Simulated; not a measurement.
# C₂H₅ClO₂: two torsions

A grid of calculations on C₂H₅ClO₂, SMILES CC(O)(O)Cl, to see where the energy is lowest and how it rises around there.

The runs use an electronic-structure code; RKS PBE0-D4/def2-SVP.

## Step 1: Where the work starts

10 atoms, charge 0, spin multiplicity 1.

Atoms are counted from 1 here; the program's logs count them from 0.

Bond lengths: C1–C2 1.520 Å, C1–H6 1.105 Å, C1–H7 1.104 Å, C1–H8 1.111 Å, C2–O3 1.382 Å, C2–O4 1.400 Å, C2–Cl5 1.851 Å, O3–H9 0.979 Å, O4–H10 0.978 Å. Angles: C2–C1–H6 110.5°, C2–C1–H7 109.8°, C2–C1–H8 109.1°, H6–C1–H7 109.6°, H6–C1–H8 108.4°, H7–C1–H8 109.5°, C1–C2–O3 108.7°, C1–C2–O4 113.8°, C1–C2–Cl5 108.5°, O3–C2–O4 112.3°, O3–C2–Cl5 110.1°, O4–C2–Cl5 103.3°, C2–O3–H9 106.2°, C2–O4–H10 105.6°.

Coordinates:

```
C    -0.9449    0.5438   -0.2746
C     0.4094   -0.0043    0.1433
O     0.2424   -0.7804    1.2750
O     1.0795   -0.6902   -0.8765
Cl    1.5329    1.4205    0.5095
H    -1.3948    1.1309    0.5466
H    -0.8292    1.1835   -1.1673
H    -1.6221   -0.3042   -0.5105
H     1.1280   -1.1325    1.4986
H     0.4818   -1.4181   -1.1412
```

This geometry comes from a loose relaxation at PBE in a small basis, which is not shown.

## Step 2: Geometry optimisation

Input file input.yaml:

```yaml
crystal:
  periodic: [false, false, false]
  atoms:
    - { symbol: C, position_ang: [-0.94492, 0.543771, -0.274639] }
    - { symbol: C, position_ang: [0.409415, -0.004328, 0.143347] }
    - { symbol: O, position_ang: [0.2424, -0.780436, 1.274995] }
    - { symbol: O, position_ang: [1.079526, -0.690237, -0.876509] }
    - { symbol: Cl, position_ang: [1.532897, 1.42053, 0.509493] }
    - { symbol: H, position_ang: [-1.394754, 1.130935, 0.546606] }
    - { symbol: H, position_ang: [-0.829233, 1.18354, -1.167257] }
    - { symbol: H, position_ang: [-1.62213, -0.304194, -0.510549] }
    - { symbol: H, position_ang: [1.128035, -1.132542, 1.498578] }
    - { symbol: H, position_ang: [0.481764, -1.41814, -1.141165] }
basis:
  gaussian: { orbitals: def2-SVP }
hamiltonian:
  xc: pbe0
  dispersion: d4
output:
  forces: true
relax:
  f_tol: 0.003
  max_steps: 120
```

Started as:

```console
dft run input.yaml --threads 1 --pin off --max-ram 2560MiB --backend cpu --events-out ev --progress --plain --runs-dir out
```

Standard output, shortened:

```text
Warning: RAYON_NUM_THREADS=1 ignored (pool sized by the plan → 1); use --threads N
[...]
Functional definition: PBE0
[...]
1065 factors; integrals over basis functions are off by at most 2.2e-4 eV
[...]
mean field -18752.89556956 eV, -689.1562010121 hartree, gradient 6.9e-6 eV, S^2 0.000000; 0 other end points of the search recorded, 0 dependent functions left out
[...]
reference -18752.89559132 eV, -689.1562018119 hartree; 25, 25 occupied and 74, 74 virtual orbitals, 1065 factors
relax step   1: F+E_penalty+E_count = -18753.05905723 eV  Δ(F+E_penalty+E_count) = +0.000e0 eV  max|allowed force component| = 7.375e-1 eV/Å  Δτ_max = 0.0000 Å  (28 SCF iters, accepted)
[...]
relax step   6: F+E_penalty+E_count = -18753.08982447 eV  Δ(F+E_penalty+E_count) = -9.343e-6 eV  max|allowed force component| = 3.688e-3 eV/Å  Δτ_max = 0.0029 Å  (23 SCF iters, accepted)
[...]
relax step   7: F+E_penalty+E_count = -18753.08982705 eV  Δ(F+E_penalty+E_count) = -2.574e-6 eV  max|allowed force component| = 1.658e-3 eV/Å  Δτ_max = 0.0007 Å  (20 SCF iters, accepted)
1065 factors; integrals over basis functions are off by at most 2.1e-4 eV
[...]
mean field -18752.92557241 eV, -689.1573035966 hartree, gradient 2.3e-5 eV, S^2 0.000000; 1 other end points of the search recorded, 0 dependent functions left out
[...]
reference -18752.92559398 eV, -689.1573043893 hartree; 25, 25 occupied and 74, 74 virtual orbitals, 1065 factors
Total energy: -18753.08984862 eV, -689.1633406359 hartree
Atom 0 at    -0.937525     0.539860    -0.273709 Å, force     0.000302     0.000850    -0.000243 eV/Å
Atom 1 at     0.410600    -0.002136     0.139505 Å, force    -0.000976    -0.001423     0.000757 eV/Å
Atom 2 at     0.245015    -0.777398     1.256424 Å, force     0.000873     0.000437    -0.001658 eV/Å
Atom 3 at     1.064815    -0.683103    -0.872486 Å, force     0.000562     0.000476    -0.000049 eV/Å
Atom 4 at     1.520008     1.395825     0.513703 Å, force    -0.000095     0.000575    -0.000066 eV/Å
Atom 5 at    -1.379095     1.125755     0.541894 Å, force    -0.000061     0.000050     0.000071 eV/Å
Atom 6 at    -0.828551     1.169693    -1.164596 Å, force    -0.000237     0.000079     0.000020 eV/Å
Atom 7 at    -1.608757    -0.304467    -0.498008 Å, force     0.000240    -0.000106    -0.000022 eV/Å
Atom 8 at     1.116745    -1.113033     1.506006 Å, force    -0.000063    -0.000484     0.000818 eV/Å
Atom 9 at     0.479745    -1.402098    -1.145833 Å, force    -0.000544    -0.000454     0.000371 eV/Å
Dipole moment:    -0.282911    -0.391358    -0.106291 e Å
```

Wall time 29 s (1 thread of Arm Neoverse V2, shared host); peak memory 0.21 GiB.

Step by step:

```
step  energy from step 1 (eV)  largest force component (eV/Å)
   1                   0.0000                          0.7375
   2                  -0.0262                          0.2791
   3                  -0.0304                          0.0643
   4                  -0.0307                          0.0191
   5                  -0.0308                          0.0087
   6                  -0.0308                          0.0037
   7                  -0.0308                          0.0017
```

Bond lengths before and after, largest changes first:

```
  bond  before (Å)  after (Å)  change (Å)
C2–Cl5       1.851      1.823      -0.028
 C2–O4       1.400      1.384      -0.016
 C2–O3       1.382      1.370      -0.013
 O3–H9       0.979      0.967      -0.012
O4–H10       0.978      0.966      -0.012
 C1–C2       1.520      1.511      -0.009
 C1–H8       1.111      1.102      -0.009
 C1–H6       1.105      1.097      -0.008
```

## Step 3: Setting up the map

The axes are (1) dihedral C1–C2–O4–H10: 18 values from −180 to 160 °, periodic; (2) dihedral C1–C2–O3–H9: 18 values from −180 to 160 °, periodic.

Nothing else is relaxed (all other coordinates rigid). Energies count from the relaxed molecule at the same level. Points are written as (first, second).

Below, 3 of the grid's runs; all are launched alike.

## Step 4: Grid point (80°, −180°)

Input file input.yaml:

```yaml
crystal:
  periodic: [false, false, false]
  atoms:
    - { symbol: C, position_ang: [-0.937525, 0.53986, -0.273709] }
    - { symbol: C, position_ang: [0.4106, -0.002136, 0.139505] }
    - { symbol: O, position_ang: [0.245015, -0.777398, 1.256424] }
    - { symbol: O, position_ang: [1.064815, -0.683103, -0.872486] }
    - { symbol: Cl, position_ang: [1.520008, 1.395825, 0.513703] }
    - { symbol: H, position_ang: [-1.379095, 1.125755, 0.541894] }
    - { symbol: H, position_ang: [-0.828551, 1.169693, -1.164596] }
    - { symbol: H, position_ang: [-1.608757, -0.304467, -0.498008] }
    - { symbol: H, position_ang: [1.116498, -1.114408, 1.505015] }
    - { symbol: H, position_ang: [1.466883, -0.013727, -1.441919] }
basis:
  gaussian: { orbitals: def2-SVP }
hamiltonian:
  xc: pbe0
  dispersion: d4
output:
  forces: true
```

Started as:

```console
dft run input.yaml --threads 1 --pin off --max-ram 2560MiB --backend cpu --events-out ev --progress --plain --runs-dir out
```

Standard output, shortened:

```text
Warning: RAYON_NUM_THREADS=1 ignored (pool sized by the plan → 1); use --threads N
[...]
[... 1 set-up line as earlier in the session ...]
[...]
972 factors; integrals over basis functions are off by at most 1.2e-3 eV
[...]
mean field -18752.96370128 eV, -689.1587048067 hartree, gradient 3.3e-5 eV, S^2 0.000000; 0 other end points of the search recorded, 0 dependent functions left out
[...]
reference -18752.96372289 eV, -689.1587056010 hartree; 25, 25 occupied and 74, 74 virtual orbitals, 972 factors
Total energy: -18753.12806717 eV, -689.1647451418 hartree
Atom 0 at    -0.937525     0.539860    -0.273709 Å, force    -0.063020    -0.032387     0.065643 eV/Å
Atom 1 at     0.410600    -0.002136     0.139505 Å, force    -0.328579    -0.431736     0.076296 eV/Å
Atom 2 at     0.245015    -0.777398     1.256424 Å, force     0.244250     0.132444    -0.706903 eV/Å
Atom 3 at     1.064815    -0.683103    -0.872486 Å, force    -0.240983    -0.350222     0.215849 eV/Å
Atom 4 at     1.520008     1.395825     0.513703 Å, force     0.335770     0.851015     0.393780 eV/Å
Atom 5 at    -1.379095     1.125755     0.541894 Å, force     0.019002     0.047818    -0.004679 eV/Å
Atom 6 at    -0.828551     1.169693    -1.164596 Å, force    -0.044973     0.032319    -0.015292 eV/Å
Atom 7 at    -1.608757    -0.304467    -0.498008 Å, force     0.126659     0.008506    -0.031680 eV/Å
Atom 8 at     1.116498    -1.114408     1.505015 Å, force    -0.006127    -0.074365    -0.018997 eV/Å
Atom 9 at     1.466883    -0.013727    -1.441919 Å, force    -0.041998    -0.183391     0.025983 eV/Å
Dipole moment:     0.015125     0.009850    -0.190911 e Å
```

Run time: 3.7 s. Hardware: 1 thread of Arm Neoverse V2, shared host; peak memory 0.18 GiB.

That is −3.7 kJ/mol from the zero.

## Step 5: Grid point (140°, −120°)

input.yaml, as its differences from that of step 4:

```diff
@@ -11,4 +11,4 @@
     - { symbol: H, position_ang: [-1.608757, -0.304467, -0.498008] }
-    - { symbol: H, position_ang: [1.116498, -1.114408, 1.505015] }
-    - { symbol: H, position_ang: [1.466883, -0.013727, -1.441919] }
+    - { symbol: H, position_ang: [0.779487, -0.385958, 1.960675] }
+    - { symbol: H, position_ang: [1.997776, -0.438064, -0.813181] }
 basis:
```

Started as:

```console
dft run input.yaml --threads 1 --pin off --max-ram 2560MiB --backend cpu --events-out ev --progress --plain --runs-dir out
```

Standard output, shortened:

```text
Warning: RAYON_NUM_THREADS=1 ignored (pool sized by the plan → 1); use --threads N
[...]
[... 1 set-up line as earlier in the session ...]
[...]
972 factors; integrals over basis functions are off by at most 1.5e-3 eV
[...]
mean field -18752.76002897 eV, -689.1512199875 hartree, gradient 2.6e-5 eV, S^2 0.000000; 0 other end points of the search recorded, 0 dependent functions left out
[...]
reference -18752.76005037 eV, -689.1512207736 hartree; 25, 25 occupied and 74, 74 virtual orbitals, 972 factors
Total energy: -18752.92413342 eV, -689.1572507148 hartree
Atom 0 at    -0.937525     0.539860    -0.273709 Å, force     0.108384    -0.073024    -0.489915 eV/Å
Atom 1 at     0.410600    -0.002136     0.139505 Å, force    -0.062612    -0.209319    -0.584838 eV/Å
Atom 2 at     0.245015    -0.777398     1.256424 Å, force     0.419007     0.128391     0.668752 eV/Å
Atom 3 at     1.064815    -0.683103    -0.872486 Å, force    -0.529524     0.140948    -0.023199 eV/Å
Atom 4 at     1.520008     1.395825     0.513703 Å, force     0.167534     0.646473     0.516628 eV/Å
Atom 5 at    -1.379095     1.125755     0.541894 Å, force     0.080077    -0.037349     0.044017 eV/Å
Atom 6 at    -0.828551     1.169693    -1.164596 Å, force    -0.092802     0.003084    -0.070185 eV/Å
Atom 7 at    -1.608757    -0.304467    -0.498008 Å, force     0.101735     0.007344    -0.011670 eV/Å
Atom 8 at     0.779487    -0.385958     1.960675 Å, force    -0.068610    -0.318031    -0.034326 eV/Å
Atom 9 at     1.997776    -0.438064    -0.813181 Å, force    -0.123188    -0.288516    -0.015265 eV/Å
Dipole moment:     0.092979     0.173869     0.148264 e Å
```

It took 3.5 s on 1 thread of Arm Neoverse V2, shared host; peak memory 0.19 GiB.

On the map this point reads 16.0 kJ/mol.

## Step 6: Grid point (0°, −40°)

input.yaml, as its differences from that of step 5:

```diff
@@ -11,4 +11,4 @@
     - { symbol: H, position_ang: [-1.608757, -0.304467, -0.498008] }
-    - { symbol: H, position_ang: [0.779487, -0.385958, 1.960675] }
-    - { symbol: H, position_ang: [1.997776, -0.438064, -0.813181] }
+    - { symbol: H, position_ang: [-0.397887, -0.331115, 1.824195] }
+    - { symbol: H, position_ang: [0.48498, -0.655056, -1.645133] }
 basis:
```

Started as:

```console
dft run input.yaml --threads 1 --pin off --max-ram 2560MiB --backend cpu --events-out ev --progress --plain --runs-dir out
```

Standard output, shortened:

```text
Warning: RAYON_NUM_THREADS=1 ignored (pool sized by the plan → 1); use --threads N
[...]
[... 1 set-up line as earlier in the session ...]
[...]
971 factors; integrals over basis functions are off by at most 1.1e-3 eV
[...]
mean field -18752.64210438 eV, -689.1468863386 hartree, gradient 1.3e-5 eV, S^2 0.000000; 0 other end points of the search recorded, 0 dependent functions left out
[...]
reference -18752.64212455 eV, -689.1468870799 hartree; 25, 25 occupied and 74, 74 virtual orbitals, 971 factors
Total energy: -18752.80766537 eV, -689.1529705928 hartree
Atom 0 at    -0.937525     0.539860    -0.273709 Å, force     0.027799     0.094040    -0.437634 eV/Å
Atom 1 at     0.410600    -0.002136     0.139505 Å, force    -0.024414    -0.058922    -0.354070 eV/Å
Atom 2 at     0.245015    -0.777398     1.256424 Å, force     0.404604    -0.381508    -0.128829 eV/Å
Atom 3 at     1.064815    -0.683103    -0.872486 Å, force    -0.830930    -0.266011     0.567158 eV/Å
Atom 4 at     1.520008     1.395825     0.513703 Å, force     0.078698     0.508600     0.352771 eV/Å
Atom 5 at    -1.379095     1.125755     0.541894 Å, force    -0.012428     0.154086    -0.053516 eV/Å
Atom 6 at    -0.828551     1.169693    -1.164596 Å, force    -0.151424     0.191985    -0.010732 eV/Å
Atom 7 at    -1.608757    -0.304467    -0.498008 Å, force     0.028388    -0.029014    -0.007589 eV/Å
Atom 8 at    -0.397887    -0.331115     1.824195 Å, force     0.261919    -0.105532    -0.038743 eV/Å
Atom 9 at     0.484980    -0.655056    -1.645133 Å, force     0.217786    -0.107724     0.111183 eV/Å
Dipole moment:    -0.803190     0.062907    -0.190882 e Å
```

It took 3.5 s on 1 thread of Arm Neoverse V2, shared host; peak memory 0.19 GiB.

On the map this point reads 27.2 kJ/mol.

## Step 7: Energy over the grid

324 points were computed. Energies in kJ/mol, from the relaxed molecule at the same level; the table lists every other line.

```tsv
dihedral C1–C2–O3–H9 (°) ↓, dihedral C1–C2–O4–H10 (°) →	−180	−140	−100	−60	−20	20	60	100	140
140	13.1	34.1	30.7	14.1	10.6	9.7	4.5	2.8	3.0
100	15.0	36.0	49.6	37.3	27.9	22.5	18.6	18.9	14.1
60	13.5	23.5	38.9	39.6	36.0	29.6	24.0	25.5	20.2
20	13.9	17.8	26.6	31.8	36.4	33.4	25.2	24.1	20.1
−20	9.7	13.9	18.7	22.3	29.5	30.5	23.3	19.8	14.4
−60	4.9	9.7	16.3	18.3	22.7	24.1	21.6	21.0	12.8
−100	6.8	9.1	16.8	20.2	22.5	21.4	21.1	25.4	17.8
−140	4.4	5.9	8.0	10.0	13.7	11.9	8.5	12.6	10.0
−180	4.8	12.2	6.1	0.0	3.4	3.1	−3.0	−2.4	−0.6
```

The dipole moment (D) at each point:

```
dihedral C1–C2–O3–H9 (°) ↓, dihedral C1–C2–O4–H10 (°) →  −180  −140  −100   −60   −20    20    60   100   140
                                                    140  2.10  2.90  3.28  3.35  3.29  2.91  2.10  1.35  1.36
                                                    100  2.34  3.25  3.73  3.92  3.99  3.64  2.77  1.81  1.57
                                                     60  2.30  3.30  3.91  4.21  4.38  4.09  3.20  2.14  1.64
                                                     20  2.33  3.30  4.00  4.40  4.62  4.36  3.52  2.50  1.91
                                                    −20  2.13  3.00  3.70  4.13  4.38  4.15  3.37  2.45  1.87
                                                    −60  1.58  2.31  2.89  3.26  3.52  3.34  2.69  2.00  1.50
                                                   −100  1.20  1.68  2.02  2.22  2.46  2.35  1.89  1.56  1.28
                                                   −140  1.14  1.62  1.80  1.74  1.83  1.67  1.20  1.05  1.02
                                                   −180  1.51  2.19  2.45  2.38  2.30  1.96  1.25  0.75  0.91
```

The largest force on an atom (eV/Å) at each point:

```tsv
dihedral C1–C2–O3–H9 (°) ↓, dihedral C1–C2–O4–H10 (°) →	−180	−140	−100	−60	−20	20	60	100	140
140	0.94	0.96	0.59	0.47	0.57	0.91	0.93	0.92	0.82
100	1.00	1.10	0.77	0.70	0.69	1.01	0.85	0.64	0.63
60	1.03	1.02	0.97	0.92	0.87	0.95	0.80	0.68	0.91
20	0.88	0.91	0.64	0.57	0.50	0.89	0.81	0.62	0.57
−20	1.13	1.15	0.74	0.59	0.69	1.05	1.10	0.92	0.83
−60	1.40	1.44	1.00	0.84	1.01	1.28	1.27	1.04	0.97
−100	1.20	1.24	0.78	0.78	0.84	1.14	1.01	0.94	0.89
−140	0.89	0.82	0.50	0.58	0.59	0.82	0.95	0.90	0.82
−180	0.88	0.77	0.29	0.01	0.41	0.79	0.99	0.98	0.87
```

Energy (kJ/mol) at eleven even steps along the easiest path on the interpolated surface, from its minimum near (80°, −180°): −4.1, −3.9, −2.5, −0.2, 2.3, 4.1, 4.5, 3.7, 2.0, 0.6, 0.0.

## Step 8: Summary of results

```
                       quantity                                                                     value
                   lowest point                                                 (80°, −180°), −3.7 kJ/mol
         highest computed point                               (−100°, 100°), 53.3 kJ/mol above the lowest
              dipole moment (D)    0.75 at (100°, −180°) to 4.62 at (−20°, 20°); 0.92 at the lowest point
largest force on an atom (eV/Å)  0.01 at (−60°, −180°) to 1.50 at (−160°, −60°); 1.00 at the lowest point
        time for the whole task                                           20 min on 1 thread, shared host
```

The lowest computed point is at (80°, −180°), −3.7 kJ/mol from the relaxed molecule at the same level. There are further wells near (−60°, −180°) (3.7 kJ/mol above the lowest at that grid point); (−180°, −60°) (8.6 kJ/mol above the lowest at that grid point). The highest computed point, (−100°, 100°), lies 53.3 kJ/mol above the lowest. On the interpolated surface the easiest way out of the lowest well to the well at (−60°, −180°) passes a barrier of about 8.5 kJ/mol. Round the minimum the valley is somewhat tilted: raising dihedral C1–C2–O4–H10 shifts the best value of dihedral C1–C2–O3–H9 downwards (coupling k₁₂/√(k₁₁k₂₂) about 0.2).
